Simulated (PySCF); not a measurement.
Ranking problems on computed properties.

All species are isolated and taken at one optimised geometry, non-relativistic unless stated. Electronic properties by PySCF.

The conformers computed, where there is a choice (atom-mapped SMILES and torsion angles):
- `[CH3:1][C:2]#[C:3][Si@:4]([CH3:5])([OH:6])[SH:7]`: H–O6–Si4–C3 -74°, H–S7–Si4–C3 -60°
- `[CH3:1][n:2]1[cH:3][n+:4]([CH3:5])[cH:6][c:7]1[CH2:8][SiH3:9]`: C6–C7–C8–Si9 -87°
- `[CH3:1]/[CH:2]=[C:3](\[SiH3:4])[c:5]1[cH:6][cH:7][cH:8][cH:9][n:10]1`: C2–C3–C5–C6 -5°
- `[CH:1]#[C:2][CH2:3][Si@H:4]1[CH2:5][C@H:6]([CH2:7][C:8]#[N:9])[CH2:10]1`: C2–C3–Si4–C5 -45°, C5–C6–C7–C8 -176°
- `[CH3:1][c:2]1[cH:3][cH:4][c:5]([C:6]([F:7])([F:8])[F:9])[cH:10][cH:11]1`: C4–C5–C6–F7 -151°

The conformers of `CO[C@@H]1O[SiH2]O[C@@]1(C)CF`, `N[Si@@H]1COC[Si@@H](O)N1` and `CCO[Si@H]1OC[C@@H](F)CO1` aren't listed.

Question: Rank by smallest rotational constant, highest first (GFN2-xTB).
A. `CC#C[Si@](C)(O)S`
B. `CN1C=[N+](C)C=C1C[SiH3]`
C. `C#CC[Si@H]1C[C@H](CC#N)C1`
D. `C/C=C(\[SiH3])c1ccccn1`

Answer: A (0.849 GHz), B (0.709 GHz), D (0.591 GHz), C (0.522 GHz).

Question: Rank by HOMO–LUMO gap, lowest first (PBE0/pcSseg-1 at GFN2-xTB geometries).
A. `[SiH3]Cc1n(c[n+](c1)C)C`
B. `CC#C[Si@](C)(O)S`
C. `C([Si@H]1C[C@H](CC#N)C1)C#C`
D. `CCO[Si@H]1OC[C@@H](F)CO1`
E. `CO[C@@H]1O[SiH2]O[C@@]1(C)CF`
F. `N[Si@@H]1COC[Si@@H](O)N1`

Answer: A (6.48 eV), B (7.10 eV), F (7.23 eV), C (8.09 eV), E (8.50 eV), D (9.55 eV).

By how much do the two ends of that ranking differ?

By 3.07 eV, between `CCO[Si@H]1OC[C@@H](F)CO1` and `Cn1c[n+](C)cc1C[SiH3]`.

Question: Rank by HOMO energy, highest first (PBE0/pcSseg-1 at GFN2-xTB geometries).
A. `CC#Cc1ncno1`
B. `CO[C@@H]1O[SiH2]O[C@@]1(C)CF`
C. `[SiH3]/C(=C\C)c1ccccn1`
D. `Cc1ccc(C(F)(F)F)cc1`
E. `C1OC[Si@@H](O)N[Si@@H]1N`
F. `CCO[Si@H]1OC[C@@H](F)CO1`

Answer: E (-6.46 eV), C (-6.78 eV), D (-7.60 eV), A (-7.71 eV), B (-7.98 eV), F (-8.26 eV).

Question: Rank by dipole moment, highest first (PBE0/pcSseg-1 at GFN2-xTB geometries).
A. `CC#C[Si@](C)(O)S` (C4H8OSSi)
B. `Cc1ccc(C(F)(F)F)cc1` (C8H7F3)
C. `C#CC[Si@H]1C[C@H](CC#N)C1` (C8H11NSi)
D. `C/C=C(\[SiH3])c1ccccn1` (C8H11NSi)
E. `C#CC` (C3H4)

Answer: C (4.32 D), B (3.54 D), D (3.10 D), A (2.56 D), E (0.81 D).

Give the two extremes of that set in atomic units.

`C#CC` (propyne): 0.32 au; `C#CC[Si@H]1C[C@H](CC#N)C1`: 1.70 au.

Run times: 10 timed runs behind this (PBE0/pcSseg-1 NMR shielding; inputs of 7 to 22 atoms) needed 5 s to 3.4 min of wall time each (median 88 s), on one thread of various Arm Neoverse and Intel Xeon processors (where recorded). Some hosts were shared with other jobs, which can slow a run.
